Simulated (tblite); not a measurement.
# GFN2-xTB run of C2H2ClF3 (1-chloro-1,1,2-trifluoroethane)

What is the electrostatic solvation energy at fixed shape (ddPCM, ε = 32.7) of C2H2ClF3 (1-chloro-1,1,2-trifluoroethane) at GFN2-xTB? Input form: a Python script.

The results are computed with tblite 0.8.0.

5 further runs of the same task are left out: 5 set aside as unsound or not needed.

## (1) The molecule

C2H2ClF3 has 8 atoms, charge 0, and is taken as a singlet. SMILES: `FCC(F)(F)Cl`. Geometry: relaxed at GFN2-xTB. This is one conformer, not always the lowest.

Bond lengths: F1–C2 1.357 Å, C2–C3 1.529 Å, C3–F4 1.341 Å, C3–F5 1.348 Å, C3–Cl6 1.783 Å, C2–H7 1.095 Å, C2–H8 1.097 Å. Some angles: F1–C2–C3 110.6°, C2–C3–F4 111.7°, C2–C3–F5 108.9°, C2–C3–Cl6 112.2°, F4–C3–F5 105.9°, F4–C3–Cl6 109.0°, F5–C3–Cl6 108.9°, F1–C2–H7 108.4°, F1–C2–H8 108.1°, C3–C2–H7 109.3°.

## (2) A calculation of the kind “dissociation” at GFN2-xTB

Input file run.py:

```python
import json
import numpy as np
from tblite.interface import Calculator
from tblite.interface import symbols_to_numbers

geometry = """
F     -1.598870    -0.719160     0.283160
C     -0.245040    -0.754260     0.200420
C      0.310810     0.636740    -0.108580
F      0.157700     1.473980     0.927900
F      1.639500     0.540470    -0.312780
Cl    -0.444710     1.358230    -1.553560
H      0.034240    -1.442630    -0.603540
H      0.146360    -1.093350     1.166970
"""
lines = [l.split() for l in geometry.strip().splitlines()]
symbols = [l[0] for l in lines]
numbers = np.array(symbols_to_numbers(symbols))
positions = np.array([l[1:4] for l in lines], float) / 0.529177210903

def run(atoms, charge, uhf):
    calculator = Calculator("GFN2-xTB", numbers[atoms], positions[atoms], charge=charge, uhf=uhf)
    calculator.set("verbosity", 0)
    calculator.add("spin-polarization", 1.0)
    return calculator.singlepoint()

sp = run(list(range(len(numbers))), 0, 0)
a, b = [1, 2, 3, 4, 5, 6, 7], [0]  # atoms on either side of the bond
channels = [[0, 1, 0, 1], [1, 0, -1, 0], [-1, 0, 1, 0]]  # charge and unpaired electrons of a, then of b
print(f"whole molecule: E = {sp.get('energy'):.8f} Eh")
print("fragment a:", " ".join(symbols[i] for i in a), "  fragment b:", " ".join(symbols[i] for i in b))
de = []
for qa, na, qb, nb in channels:
    ea, eb = run(a, qa, na).get("energy"), run(b, qb, nb).get("energy")
    de.append(float(ea + eb - sp.get("energy")))
    print(f"a({qa:+d}, {na}) + b({qb:+d}, {nb}): E(a) = {ea:.6f}, E(b) = {eb:.6f} Eh, snapping energy {de[-1] * 27.211386:.3f} eV")
out = {k: np.asarray(sp.get(k)).tolist() for k in ("energy", "gradient", "charges", "dipole", "orbital-energies", "orbital-occupations")}
out.update(symbols=symbols, positions=(positions * 0.529177210903).tolist(), snap=de)
json.dump(out, open("results.json", "w"))
```

Run with:

```
$ python run.py
```

Log:

```text
whole molecule: E = -24.03819922 Eh
fragment a: C C F F Cl H H   fragment b: F
a(+0, 1) + b(+0, 1): E(a) = -19.224110, E(b) = -4.634302 Eh, snapping energy 4.892 eV
a(+1, 0) + b(-1, 0): E(a) = -18.647228, E(b) = -4.909636 Eh, snapping energy 13.098 eV
a(-1, 0) + b(+1, 0): E(a) = -19.458332, E(b) = -3.708371 Eh, snapping energy 23.715 eV
```

Run time: 0.22 s. Hardware: 1 thread of Intel Xeon at 2.50GHz (Skylake/Cascade Lake), shared host.

## (3) A calculation of the kind “dissociation” at GFN2-xTB (ddPCM ε = 32.7)

Input file start.xyz:

```xyz
8

F     -1.598870    -0.719160     0.283160
C     -0.245040    -0.754260     0.200420
C      0.310810     0.636740    -0.108580
F      0.157700     1.473980     0.927900
F      1.639500     0.540470    -0.312780
Cl    -0.444710     1.358230    -1.553560
H      0.034240    -1.442630    -0.603540
H      0.146360    -1.093350     1.166970
```

Input file job.py:

```python
# GFN2-xTB bond snapping energies
import json
import numpy as np
from tblite.interface import Calculator
from tblite.interface import symbols_to_numbers

symbols = list(map(str, np.loadtxt("start.xyz", skiprows=2, usecols=0, dtype=str, ndmin=1)))
numbers = np.array(symbols_to_numbers(symbols))
positions = np.loadtxt("start.xyz", skiprows=2, usecols=(1, 2, 3), ndmin=2) / 0.5291772

def run(atoms, charge, uhf):
    calculator = Calculator("GFN2-xTB", numbers[atoms], positions[atoms], charge=charge, uhf=uhf)
    calculator.set("verbosity", 0)
    calculator.add("spin-polarization", 1.0)
    calculator.add("ddX-solvation", 32.7, "pcm")
    return calculator.singlepoint()

wfn = run(list(range(len(numbers))), 0, 0)
a, b = [0, 1, 2, 3, 4, 6, 7], [5]  # atoms on either side of the bond
channels = [[0, 1, 0, 1], [1, 0, -1, 0], [-1, 0, 1, 0]]  # charge and unpaired electrons of a, then of b
print(f"whole molecule: E = {wfn.get('energy'):.8f} Eh")
print("fragment a:", " ".join(symbols[i] for i in a), "  fragment b:", " ".join(symbols[i] for i in b))
de = []
for qa, na, qb, nb in channels:
    ea, eb = run(a, qa, na).get("energy"), run(b, qb, nb).get("energy")
    de.append(float(ea + eb - wfn.get("energy")))
    print(f"a({qa:+d}, {na}) + b({qb:+d}, {nb}): E(a) = {ea:.6f}, E(b) = {eb:.6f} Eh, snapping energy {de[-1] * 2625.4996:.3f} kJ/mol")
out = {k: np.asarray(wfn.get(k)).tolist() for k in ("energy", "gradient", "charges", "dipole", "orbital-energies", "orbital-occupations")}
out.update(symbols=symbols, positions=(positions * 0.529177210903).tolist(), snap=de)
json.dump(out, open("results.json", "w"))
```

Run with:

```
$ python job.py
```

Log:

```text
whole molecule: E = -24.04381974 Eh
fragment a: F C C F F H H   fragment b: Cl
a(+0, 1) + b(+0, 1): E(a) = -19.416707, E(b) = -4.490550 Eh, snapping energy 358.545 kJ/mol
a(+1, 0) + b(-1, 0): E(a) = -18.962971, E(b) = -4.910255 Eh, snapping energy 447.895 kJ/mol
a(-1, 0) + b(+1, 0): E(a) = -19.739078, E(b) = -3.932529 Eh, snapping energy 977.244 kJ/mol
```

Run time: 3.6 s. Hardware: 1 thread of Intel Xeon at 2.50GHz (Skylake/Cascade Lake), shared host.

## (4) Summary of results

At GFN2-xTB:

| quantity | value |
| --- | --- |
| gas phase: total energy | -24.03820 Eh |
| gas phase: dipole moment | 2.00 D |
| gas phase: HOMO energy | -12.64 eV |
| gas phase: LUMO energy | -5.76 eV |
| gas phase: HOMO–LUMO gap | 6.89 eV |
| gas phase: largest force on an atom | 0.034 eV/Å |
| ddPCM, ε = 32.7: total energy | -24.04382 Eh |
| ddPCM, ε = 32.7: dipole moment | 2.29 D |
| ddPCM, ε = 32.7: HOMO energy | -12.66 eV |
| ddPCM, ε = 32.7: LUMO energy | -5.70 eV |
| ddPCM, ε = 32.7: HOMO–LUMO gap | 6.95 eV |
| ddPCM, ε = 32.7: largest force on an atom | 0.294 eV/Å |
| energy change from gas to solvent at fixed shape | -0.153 eV |

In words: The solvent model (ddPCM, ε = 32.7) lowers the energy by 0.15 eV (−14.8 kJ/mol) at the same shape. It holds the electrostatic part alone, without cavity or dispersion terms. The largest force (ddPCM, ε = 32.7) is 0.29 eV/Å: the shape isn't a stationary point for this species at this level.
